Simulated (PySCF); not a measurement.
Caution: the restricted solution is unstable towards spin-unrestricted or complex orbitals, so a lower solution exists and this singlet may not be the ground state. This singlet is an excited state, 1.87 eV above the relaxed triplet at the level frozen-core CCSD(T)/cc-pV5Z.

B3LYP has the VWN-RPA correlation part, as in Gaussian. 

Cartesian coordinates (Å):
SMILES: [NH]
```xyz
2

N      0.5198     0.0000     0.0000
H     -0.5198     0.0000     0.0000
```
Charge 0, spin multiplicity 1.

Q: What dipole moment, HOMO, LUMO, HOMO–LUMO gap and total energy does B3LYP-D3(BJ)/def2-TZVP in PySCF give?

A: 
```
Property             Value
-------------  -----------
dipole moment       1.63 D
HOMO              -7.48 eV
LUMO              -5.54 eV
HOMO–LUMO gap      1.94 eV
total energy   -1501.10 eV
```
